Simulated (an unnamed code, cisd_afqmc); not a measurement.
Species: NO2, charge 0, doublet. NO2 (SMILES [O]N=O, doublet).
B3LYP-D3(BJ)/def2-TZVP minimum from the unnamed code:
```
N
O 1 1.1906
O 1 1.1906 2 134.41
```
Charge 0, spin multiplicity 2.

Atomisation energy term by term, kcal/mol (programs: unnamed code, cisd_afqmc). Radicals and triplets start from unrestricted determinants; spin-orbit coupling is neglected. Cores are frozen in correlated methods. Rows without X2C or -DK are non-relativistic. AFQMC is phaseless with a CISD trial state; ± is one standard error, without the phaseless bias. Outlying blocks are dropped, and bars are widened where a walk drifts. Over all cases where full CI ran beside it in this data, AFQMC minus full CI had a median of +0.1 mEh and passed +0.4 mEh in a tenth of the cases. CBS(X,Y): correlation extrapolated as X^-3, Hartree-Fock from the larger set (Q,5: extrapolated as (X+1)exp(-9√X)). A bracket is a step between two methods taken in the basis named. '+ core + X2C': CCSD(T) terms for core correlation (cc-pwCVTZ) and scalar relativity (cc-pVTZ-DK).

```json
[
 {"term": "Hartree-Fock", "basis": "CBS(cc-pVQZ,cc-pV5Z)", "kcal/mol": "55.67"},
 {"term": "CCSD correlation", "basis": "CBS(cc-pVQZ,cc-pV5Z)", "kcal/mol": "151.25"},
 {"term": "(T)", "basis": "CBS(cc-pVQZ,cc-pV5Z)", "kcal/mol": "18.79"},
 {"term": "CCSDT(Q) - CCSD(T)", "basis": "cc-pVTZ", "kcal/mol": "1.49"},
 {"term": "core correlation", "basis": "cc-pwCVTZ", "kcal/mol": "0.98"},
 {"term": "scalar relativity", "basis": "X2C, cc-pVTZ-DK", "kcal/mol": "-0.43"},
 {"term": "minus zero-point energy", "basis": "B3LYP-D3(BJ)/def2-TZVP, harmonic", "kcal/mol": "-5.52"},
 {"term": "sum: D0", "basis": "", "kcal/mol": "222.2"}
]
```

The step beyond CCSD(T) by other levels: AFQMC/CISD in cc-pVDZ 0.70 ± 0.29; CCSDT(Q) in cc-pVDZ 2.14; AFQMC/CISD in cc-pVTZ 0.25 ± 0.26 kcal/mol.
